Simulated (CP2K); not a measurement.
# SiH4 (silane): AM1

What is the energy change on altering one bond length of SiH4 (silane) at AM1? 

The results are computed with CP2K 2026.2.

3 further runs of the same task are left out: 2 that didn't finish, 1 set aside as unsound or not needed.

### 1 The system as given

SiH4 has 5 atoms, charge 0, and is taken as a singlet. SMILES: `[SiH4]`. The shape is that of a PBE0-D4/def2-TZVP optimisation.

Bond lengths: Si1–H2 1.485 Å, Si1–H3 1.485 Å, Si1–H4 1.485 Å, Si1–H5 1.485 Å. Angles: H2–Si1–H3 109.5°, H2–Si1–H4 109.5°, H2–Si1–H5 109.5°, H3–Si1–H4 109.5°, H3–Si1–H5 109.5°, H4–Si1–H5 109.5°.

### 2 The energy at AM1

File molecule.inp:

```
&GLOBAL
 PROJECT_NAME molecule
 RUN_TYPE ENERGY
 PRINT_LEVEL MEDIUM
&END
&FORCE_EVAL
 METHOD QUICKSTEP
 &DFT
  &QS
   METHOD AM1
   EPS_DEFAULT 1.0E-10
   &SE
    &COULOMB
     CUTOFF [angstrom] 50
     RC_RANGE [angstrom] 0
    &END
    &EXCHANGE
     CUTOFF [angstrom] 50
     RC_RANGE [angstrom] 0
    &END
   &END
  &END
  &POISSON
   PERIODIC NONE
   POISSON_SOLVER ANALYTIC
  &END
  &SCF
   SCF_GUESS ATOMIC
   EPS_SCF 1.0E-07
   MAX_SCF 80
   ADDED_MOS 2
   &DIAGONALIZATION
    ALGORITHM STANDARD
   &END
   &MIXING
    METHOD DIRECT_P_MIXING
    ALPHA 0.4
   &END
  &END
  &PRINT
   &MOMENTS
    PERIODIC F
    REFERENCE COM
    MAX_MOMENT 1
   &END
   &MO ON
    ENERGIES T
    OCCUPATION_NUMBERS T
    NDIGITS 6
    &EACH
     QS_SCF 0
    &END
    ADD_LAST NUMERIC
   &END
   &HIRSHFELD OFF
   &END
  &END
 &END
 &SUBSYS
  &CELL
   ABC 14.3 14.1 14.2
   PERIODIC NONE
  &END
  &COORD
   Si     0.000000     0.000000    -0.000100
   H      0.967600    -0.688400     0.890900
   H     -1.331000     0.044900     0.656000
   H     -0.105100    -0.740300    -1.282600
   H      0.468500     1.383800    -0.264200
  &END
  &TOPOLOGY
   &CENTER_COORDINATES
   &END
  &END
 &END
&END
```

The run is started by

```console
$ OMP_NUM_THREADS=1 cp2k.psmp -i molecule.inp -o molecule.out
```

Standard output (excerpt; [...] marks lines left out):

```text
CP2K| version string:                                       CP2K version 2026.2
[...]
 GLOBAL| Method name                                                        CP2K
[...]
 GLOBAL| Run type                                                         ENERGY
[...]
                             - Atoms:                                          5
[...]
                             - Spherical basis functions:                      8
[...]
 Number of electrons:                                                          8
[...]
     1 P_Mix/Diag. 0.40E+00    0.0     0.79969948        -3.5486633241 -3.55E+00
[...]
    13 DIIS/Diag.  0.61E-08    0.0     6.7825E-09        -5.0760680481 -6.22E-15
  *** SCF run converged in    13 steps ***
  Core-core repulsion energy [eV]:                            156.20495625605554
  Core Hamiltonian energy [eV]:                              -178.13456819659436
  Two-electron integral energy [eV]:                         -232.39444839554838
  Electronic energy [eV]:                                    -294.33179239436856
  Total energy [eV]:                                         -138.12683613831300
  Atomic reference energy [eV]:                               138.32511040639920
  Heat of formation [kcal/mol]:                                 4.57231360530024
[...]
 SE_DIPOLE| Moment [Debye]         -0.00000771      -0.00004576       0.00030256
 SE_DIPOLE| Derivative [a.u.]       0.00000000       0.00000000       0.00000000
 ENERGY| Total FORCE_EVAL ( QS ) energy [hartree]             -5.076068048080281
[...]
```

Wall time 0.9 s (1 thread of Intel Xeon Platinum 8488C (Sapphire Rapids), shared host); peak memory 0.19 GiB.

### 3 The distorted shape

File calc.inp:

```
&GLOBAL
  PROJECT_NAME calc
  RUN_TYPE ENERGY
  PRINT_LEVEL MEDIUM
&END GLOBAL

&FORCE_EVAL
  METHOD Quickstep
  &DFT
    CHARGE 0
    MULTIPLICITY 1
    # Quickstep
    &QS
      METHOD AM1
      EPS_DEFAULT 1.0E-10
      &SE
        &COULOMB
          CUTOFF [angstrom] 50
          RC_RANGE [angstrom] 0
        &END COULOMB
        &EXCHANGE
          CUTOFF [angstrom] 50
          RC_RANGE [angstrom] 0
        &END EXCHANGE
      &END SE
    &END QS
    &POISSON
      PERIODIC NONE
      POISSON_SOLVER ANALYTIC
    &END POISSON
    # self-consistent field
    &SCF
      SCF_GUESS ATOMIC
      EPS_SCF 1.0E-07
      MAX_SCF 80
      ADDED_MOS 2
      &DIAGONALIZATION
        ALGORITHM STANDARD
      &END DIAGONALIZATION
      &MIXING
        METHOD DIRECT_P_MIXING
        ALPHA 0.4
      &END MIXING
    &END SCF
    # extra output
    &PRINT
      &MOMENTS
        PERIODIC F
        REFERENCE COM
        MAX_MOMENT 1
      &END MOMENTS
      &MO ON
        ENERGIES T
        OCCUPATION_NUMBERS T
        NDIGITS 6
        &EACH
          QS_SCF 0
        &END EACH
        ADD_LAST NUMERIC
      &END MO
      &HIRSHFELD OFF
      &END HIRSHFELD
    &END PRINT
  &END DFT
  # structure
  &SUBSYS
    &CELL
      ABC [angstrom] 14.3 15.2 14.2
      PERIODIC NONE
    &END CELL
    &COORD
      Si    -0.374786    -1.106999     0.211172
      H      0.592814    -1.795399     1.102172
      H     -1.705786    -1.062099     0.867272
      H     -0.479886    -1.847299    -1.071328
      H      0.468500     1.383800    -0.264200
    &END COORD
    &TOPOLOGY
      &CENTER_COORDINATES
      &END CENTER_COORDINATES
    &END TOPOLOGY
  &END SUBSYS
&END FORCE_EVAL
```

The run is started by

```console
$ OMP_NUM_THREADS=1 cp2k.psmp calc.inp > calc.out
```

Standard output (excerpt; [...] marks lines left out):

```text
CP2K| version string:                                       CP2K version 2026.2
[...]
 GLOBAL| Method name                                                        CP2K
[...]
 GLOBAL| Run type                                                         ENERGY
[...]
                             - Atoms:                                          5
[...]
                             - Spherical basis functions:                      8
[...]
 Number of electrons:                                                          8
[...]
     1 P_Mix/Diag. 0.40E+00    0.0     0.85516254        -3.6095755401 -3.61E+00
[...]
    18 DIIS/Diag.  0.86E-07    0.0     0.00000007        -4.9355973997  3.02E-14
  *** SCF run converged in    18 steps ***
  Core-core repulsion energy [eV]:                            140.39252641346317
  Core Hamiltonian energy [eV]:                              -177.76680082097212
  Two-electron integral energy [eV]:                         -193.86032199284338
  Electronic energy [eV]:                                    -274.69696181739380
  Total energy [eV]:                                         -134.30443540393065
  Atomic reference energy [eV]:                               138.32511040639920
  Heat of formation [kcal/mol]:                                92.71897555705385
[...]
 SE_DIPOLE| Moment [Debye]         -0.10355666      -0.30587861       0.05861531
 SE_DIPOLE| Derivative [a.u.]       0.00000000       0.00000000       0.00000000
 ENERGY| Total FORCE_EVAL ( QS ) energy [hartree]             -4.935597399673277
[...]
```

Run time: 0.88 s. Hardware: 1 thread of Intel Xeon Platinum 8488C (Sapphire Rapids), shared host; peak memory 0.18 GiB.

### 4 What came out

At AM1:

| quantity | value |
| --- | --- |
| first shape: total energy | -5.07607 Eh |
| first shape: dipole moment | 0.00 D |
| first shape: HOMO energy | -12.29 eV |
| first shape: LUMO energy | 1.58 eV |
| first shape: HOMO–LUMO gap | 13.87 eV |
| first shape: heat of formation | 4.6 kcal/mol |
| distorted shape: total energy | -4.93560 Eh |
| distorted shape: dipole moment | 0.33 D |
| distorted shape: HOMO energy | -8.95 eV |
| distorted shape: LUMO energy | -1.30 eV |
| distorted shape: HOMO–LUMO gap | 7.66 eV |
| distorted shape: heat of formation | 92.7 kcal/mol |
| energy change with the Si1–H5 bond stretched from 1.485 to 2.672 Å | 3.822 eV |

In words: One bond (distorted shape) is far stretched, which a spin-restricted single reference describes badly. With the Si1–H5 bond stretched from 1.485 to 2.672 Å the energy rises by 3.82 eV (369 kJ/mol). The first shape isn't relaxed at this level, so the change isn't measured from a minimum. A restricted reference can't describe the breaking bond well at this length.
